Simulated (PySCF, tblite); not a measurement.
1,2-butanediamine, C4H12N2.
SMILES with atom numbers: `[CH3:1][CH2:2][C@H:3]([NH2:4])[CH2:5][NH2:6]` (hydrogens: H7, H8, H9 on C1; H10, H11 on C2; H12 on C3; H13, H14 on N4; H15, H16 on C5; H17, H18 on N6)

Computed with GFN2-xTB (tblite), gas phase: nudged elastic band of 9 images (0 to 8), spring 0.2 eV/Å², climbing image at the end, force threshold 0.05 eV/Å. The top image wasn't refined or checked by frequencies; at this threshold it can lie a kcal/mol or more above the true saddle point of the method.

Path: rotation about C3–C5 (sp3 carbon bound to nitrogen, sp3 carbon bound to nitrogen), followed by the dihedral C2–C3–C5–N6.

Image 0 (start, dihedral 60°):
```
atom  x, y, z in Å
C1     -2.261    0.223    0.188
C2     -0.965   -0.360   -0.365
C3      0.240   -0.129    0.562
N4      0.534    1.273    0.828
C5      1.496   -0.793   -0.026
N6      1.810   -0.242   -1.338
H7     -2.206    1.307    0.266
H8     -2.472   -0.184    1.176
H9     -3.094   -0.022   -0.467
H10    -0.739    0.081   -1.337
H11    -1.087   -1.435   -0.508
H12     0.042   -0.600    1.532
H13     0.593    1.776   -0.052
H14    -0.216    1.691    1.366
H15     2.316   -0.669    0.698
H16     1.304   -1.862   -0.150
H17     2.128    0.716   -1.232
H18     2.570   -0.765   -1.759
```

Image 8 (end, +0.081 eV, dihedral 176°):
```
atom  x, y, z in Å
C1     -2.271    0.051    0.673
C2     -1.139   -0.497   -0.189
C3      0.233    0.118    0.161
N4      0.358    1.527   -0.150
C5      1.340   -0.659   -0.563
N6      2.637   -0.049   -0.343
H7     -2.399    1.121    0.522
H8     -2.066   -0.124    1.727
H9     -3.209   -0.437    0.419
H10    -1.353   -0.304   -1.243
H11    -1.082   -1.580   -0.053
H12     0.390    0.021    1.245
H13     0.344    1.670   -1.153
H14    -0.403    2.055    0.263
H15     1.288   -1.712   -0.233
H16     1.149   -0.639   -1.641
H17     2.798    0.087    0.649
H18     3.374   -0.641   -0.710
```

Question: What do the inner images look like?

Answer: 
Image 1: +0.019 eV, dihedral 75°
```
atom  x, y, z in Å
C1     -2.279    0.219    0.243
C2     -1.011   -0.397   -0.341
C3      0.235   -0.123    0.519
N4      0.531    1.292    0.694
C5      1.470   -0.821   -0.080
N6      1.950   -0.120   -1.263
H7     -2.224    1.306    0.259
H8     -2.439   -0.133    1.261
H9     -3.143   -0.062   -0.355
H10    -0.829   -0.006   -1.344
H11    -1.147   -1.476   -0.421
H12     0.072   -0.544    1.520
H13     0.534    1.739   -0.217
H14    -0.196    1.732    1.246
H15     2.238   -0.899    0.706
H16     1.190   -1.834   -0.382
H17     2.328    0.779   -0.979
H18     2.711   -0.644   -1.683
```

Image 2: +0.061 eV, dihedral 90°
```
atom  x, y, z in Å
C1     -2.297    0.211    0.298
C2     -1.054   -0.428   -0.313
C3      0.231   -0.112    0.477
N4      0.523    1.310    0.576
C5      1.446   -0.837   -0.145
N6      2.087   -0.022   -1.167
H7     -2.250    1.298    0.255
H8     -2.406   -0.087    1.340
H9     -3.186   -0.106   -0.242
H10    -0.923   -0.085   -1.341
H11    -1.190   -1.511   -0.333
H12     0.106   -0.485    1.501
H13     0.526    1.706   -0.359
H14    -0.204    1.775    1.107
H15     2.139   -1.115    0.664
H16     1.103   -1.758   -0.623
H17     2.493    0.796   -0.723
H18     2.847   -0.546   -1.589
```

Image 3: +0.105 eV, dihedral 104°
```
atom  x, y, z in Å
C1     -2.312    0.198    0.355
C2     -1.088   -0.454   -0.281
C3      0.230   -0.092    0.433
N4      0.509    1.335    0.465
C5      1.421   -0.839   -0.221
N6      2.220    0.043   -1.058
H7     -2.280    1.282    0.260
H8     -2.372   -0.053    1.413
H9     -3.219   -0.152   -0.132
H10    -1.011   -0.155   -1.329
H11    -1.211   -1.538   -0.247
H12     0.149   -0.418    1.478
H13     0.528    1.686   -0.488
H14    -0.229    1.818    0.965
H15     2.017   -1.316    0.575
H16     1.034   -1.633   -0.865
H17     2.617    0.776   -0.479
H18     2.988   -0.482   -1.463
```

Image 4: +0.134 eV, dihedral 119°
```
atom  x, y, z in Å
C1     -2.320    0.180    0.411
C2     -1.112   -0.478   -0.248
C3      0.231   -0.063    0.388
N4      0.485    1.366    0.351
C5      1.395   -0.825   -0.299
N6      2.344    0.079   -0.930
H7     -2.307    1.260    0.271
H8     -2.336   -0.029    1.479
H9     -3.240   -0.200   -0.027
H10    -1.090   -0.222   -1.310
H11    -1.210   -1.563   -0.165
H12     0.204   -0.342    1.449
H13     0.506    1.679   -0.614
H14    -0.256    1.860    0.835
H15     1.869   -1.487    0.444
H16     0.992   -1.461   -1.093
H17     2.728    0.709   -0.233
H18     3.108   -0.457   -1.329
```

Image 5 (top): +0.141 eV, dihedral 134°
```
atom  x, y, z in Å
C1     -2.320    0.160    0.463
C2     -1.126   -0.501   -0.217
C3      0.233   -0.029    0.342
N4      0.455    1.400    0.234
C5      1.374   -0.796   -0.374
N6      2.451    0.087   -0.786
H7     -2.329    1.234    0.285
H8     -2.295   -0.011    1.538
H9     -3.249   -0.248    0.071
H10    -1.155   -0.284   -1.288
H11    -1.195   -1.584   -0.092
H12     0.263   -0.262    1.414
H13     0.443    1.677   -0.742
H14    -0.276    1.903    0.725
H15     1.711   -1.613    0.288
H16     0.983   -1.257   -1.287
H17     2.823    0.585    0.015
H18     3.199   -0.455   -1.205
```

Image 6: +0.126 eV, dihedral 149°
```
atom  x, y, z in Å
C1     -2.313    0.140    0.514
C2     -1.132   -0.521   -0.190
C3      0.236    0.009    0.291
N4      0.417    1.435    0.111
C5      1.359   -0.754   -0.446
N6      2.539    0.070   -0.628
H7     -2.348    1.206    0.299
H8     -2.243    0.007    1.592
H9     -3.247   -0.299    0.172
H10    -1.213   -0.346   -1.266
H11    -1.167   -1.600   -0.024
H12     0.323   -0.178    1.370
H13     0.351    1.674   -0.872
H14    -0.293    1.947    0.621
H15     1.555   -1.691    0.106
H16     1.010   -1.029   -1.447
H17     2.887    0.400    0.264
H18     3.270   -0.463   -1.086
```

Image 7: +0.103 eV, dihedral 165°
```
atom  x, y, z in Å
C1     -2.298    0.119    0.566
C2     -1.131   -0.538   -0.165
C3      0.238    0.054    0.234
N4      0.369    1.474   -0.019
C5      1.352   -0.698   -0.516
N6      2.608    0.023   -0.453
H7     -2.372    1.175    0.312
H8     -2.175    0.031    1.643
H9     -3.234   -0.357    0.285
H10    -1.264   -0.411   -1.243
H11    -1.128   -1.609    0.045
H12     0.382   -0.086    1.314
H13     0.230    1.668   -1.004
H14    -0.312    1.997    0.517
H15     1.407   -1.724   -0.108
H16     1.080   -0.775   -1.574
H17     2.909    0.141    0.507
H18     3.330   -0.477   -0.959
```

The largest changes of bonds and angles from start to top: C3–C5 1.537 → 1.550 Å, C3–N4 1.457 → 1.450 Å, C2–C3 1.538 → 1.544 Å, C5–N6 1.457 → 1.452 Å, C5–C3–H12 107.5 → 109.0°, H13–N4–H14 107.4 → 108.8°, H17–N6–H18 107.2 → 108.6°. GFN2-xTB torsional profiles can miss by a kcal/mol or more and can put conformers in the wrong order.

Question: What do single points at PBE0/pcSseg-1 (PySCF, no dispersion term) give on some images?

Answer: 
```
image  GFN2-xTB E (eV)  DFT E (eV)  HOMO (eV)  LUMO (eV)  dipole (D)
    0            0.000       0.000      -6.56       1.26        0.16
    2            0.061       0.019      -6.41       1.36        0.51
    5            0.141       0.154      -6.47       1.36        1.11
    6            0.126       0.158      -6.30       1.36        1.31
    8            0.081       0.123      -6.21       1.38        1.75
```

Energies count from image 0 at each level. At the GFN2-xTB top the DFT energy is 3.6 kcal/mol against 3.2; the geometries weren't optimised at the DFT level.

What follows is the cost of the whole band run. The run took 5.3 s on Arm Neoverse N1, one thread, no GPU (shared host), and the process peaked at 0.18 GiB of memory.
